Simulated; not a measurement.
Input:

```yaml
crystal:
  periodic: [false, false, false]
  atoms:
    - { symbol: B, position_ang: [0.0, 0.0, 0.0] }
    - { symbol: H, position_ang: [0.0, 0.0, 1.44] }
    - { symbol: C, position_ang: [1.3856, 0.0, -0.8] }
    - { symbol: H, position_ang: [1.7152, -1.0462, -0.9702] }
    - { symbol: H, position_ang: [1.2491, 0.508, -1.7774] }
    - { symbol: H, position_ang: [2.1552, 0.5381, -0.2082] }
    - { symbol: Cl, position_ang: [-1.6108, 0.0, -0.93] }
    - { symbol: H, position_ang: [0.0, 0.0, 2.4] }
magnetization:
  spin_polarized: true
  initial_magnetization: 1
basis:
  gaussian: { orbitals: "6-31G*" }
hamiltonian:
  xc: { name: BHLYP }
  dispersion: d4
relax:
  f_tol: 0.15
  max_steps: 25
  restrain:
    - { distance: [1, 7], at: 0.66, k: 30.0 }
    - { distance: [0, 1], at: 2.39, k: 30.0 }
output:
  orbitals: {}
```

Command:

```bash
$ dft run input.yaml --threads 1 --pin off --max-ram 2048MiB --backend cpu --events-out ev --progress --plain --runs-dir out
```

Hardware: 1 thread of Arm Neoverse V1, on a shared host.

Question: Roughly how long does this run take, and how much memory?

Answer: 38 s, with a peak of 0.14 GiB, for 10 ionic steps.
